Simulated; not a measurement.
# Relaxing Zn₃P₂

Theory: DFT PBE, scalar-relativistic, plane waves, PAW. Cutoff 420 eV, Γ-centred k mesh, Gaussian smearing, no spin polarisation in the final step.

The start puts Zn₃P₂ on the anti-corundum structure type (R-3c, No. 167), with P in place of Al, Zn in place of O, at a guessed volume.

```xyz
10
Lattice="3.1045 1.7924 5.6507 -3.1045 1.7924 5.6507 0.0000 -3.5848 5.6507" Properties=species:S:1:pos:R:3 pbc="T T T"
Zn   -1.2030   -1.7924    7.0633
Zn    2.1537   -0.1456    7.0633
Zn   -0.9508    1.9380    7.0633
Zn    1.2030    1.7924    9.8887
Zn   -2.1537    0.1456    9.8887
Zn    0.9508   -1.9380    9.8887
P     0.0000    0.0000   14.4461
P     0.0000    0.0000   10.9818
P     0.0000    0.0000    2.5058
P     0.0000    0.0000    5.9702
```

Cell and atoms relax at zero pressure; the relaxation can't lower the symmetry of the start. After a coarse first stage the cell is made exact in the group found at 0.06 Å.

The zero of energy is the elements' standard structures at the same level; no fitted shifts are applied.

Describe the relaxed structure.

It keeps R-3c (No. 167). The result has the corundum structure. Conventional cell: a = 6.243 Å, c = 15.648 Å. Zn is coordinated by 2 P at 2.39 Å and 2 P at 2.63 Å (next Zn at 2.88 Å); around P lie 3 Zn at 2.39 Å and 3 Zn at 2.63 Å.

```xyz
10
Lattice="3.1214 1.8021 5.2161 -3.1214 1.8021 5.2161 0.0000 -3.6043 5.2161" Properties=species:S:1:pos:R:3 pbc="T T T"
Zn   -1.4568   -1.8021    6.5201
Zn    2.2891   -0.3606    6.5201
Zn   -0.8323    2.1627    6.5201
Zn    1.4568    1.8021    9.1282
Zn   -2.2891    0.3606    9.1282
Zn    0.8323   -2.1627    9.1282
P     0.0000    0.0000   13.7771
P     0.0000    0.0000    9.6955
P     0.0000    0.0000    1.8713
P     0.0000    0.0000    5.9529
```

What are its volume, energy, density and gap?

The volume per atom is 17.61 Å³, the density is 4.87 g/cm³ and the energy over the elements is -0.08 eV/atom. The gap on the 6×6×6 mesh is 0 eV (a metal).

The final run used a 6×6×6 mesh on its 10-atom cell and 0.10 eV smearing. For metals, differences of a few meV/atom aren't resolved. A structure relaxed within its symmetry needn't be a true minimum.

Cost: 3 runs of about 1.4 core-minutes in all, on Intel Xeon 6975P-C (Granite Rapids) (shared hosts).